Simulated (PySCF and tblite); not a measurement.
The numbers below are computed, except where a source is named.
C₆H₈, numbered as in [CH:1]#[C:2]/[CH:3]=[CH:4]\[CH2:5][CH3:6].

Search: ETKDG and KDG, MMFF94s, GFN2-xTB, 60 starts; geometries at PBE0-D3(BJ)/def2-SVP. Weights use PBE0-D3(BJ)/pcSseg-1 (IEF-PCM, tetrahydrofuran) energies plus GFN2-xTB zero-point and thermal terms (modes under about 100 cm⁻¹ blended into free rotors). Symmetry numbers and mirror images are counted. Conformers within 3 kcal/mol (GFN2-xTB free energy) were kept, 2 at most. GIAO shieldings: PBE0/pcSseg-1 (IEF-PCM, tetrahydrofuran). Shifts are against TMS (¹H), TMS (¹³C) at the same level. Programs: PySCF with density fitting and tblite.

(1) What shifts does this protocol give at 298.15 K under fast conformational exchange?

(2) How do the conformers differ?

Shifts are unscaled: against experiment ¹³C can be off by 15 ppm or more and ¹H by 0.8 ppm.

Results:

(1) ¹H: 6.45 (H4, 1H), 5.65 (H3, 1H), 3.60 (H1, 1H), 2.39 (H5, 2H), 1.05 (H6, 3H) ppm. ¹³C: 163.5 (C4), 113.8 (C3), 92.9 (C1), 84.0 (C2), 28.9 (C5), 15.5 (C6) ppm.

(2) Torsions listed: C3–C4–C5–C6. Of a mirror pair one member is shown.
| conformer | shape | weight % |
| --- | --- | --- |
| 1 | 118° | 99.3 |
| 2 | 0° | 0.7 |

```json
{"signal": "H1", "1": "3.60", "2": "3.43", "average": "3.60"}
{"signal": "H3", "1": "5.64", "2": "5.66", "average": "5.65"}
{"signal": "H4", "1": "6.45", "2": "6.30", "average": "6.45"}
{"signal": "H5", "1": "2.39", "2": "2.47", "average": "2.39"}
{"signal": "H6", "1": "1.05", "2": "1.50", "average": "1.05"}
{"signal": "C1", "1": "92.9", "2": "91.6", "average": "92.9"}
{"signal": "C2", "1": "84.0", "2": "86.3", "average": "84.0"}
{"signal": "C3", "1": "113.8", "2": "111.7", "average": "113.8"}
{"signal": "C4", "1": "163.5", "2": "159.9", "average": "163.5"}
{"signal": "C5", "1": "28.8", "2": "32.5", "average": "28.9"}
{"signal": "C6", "1": "15.5", "2": "13.6", "average": "15.5"}
```

The calculation behind this (14 atoms in its input) took 71 s of wall time on one thread of Arm Neoverse V2. The host was shared, so the time is rough.
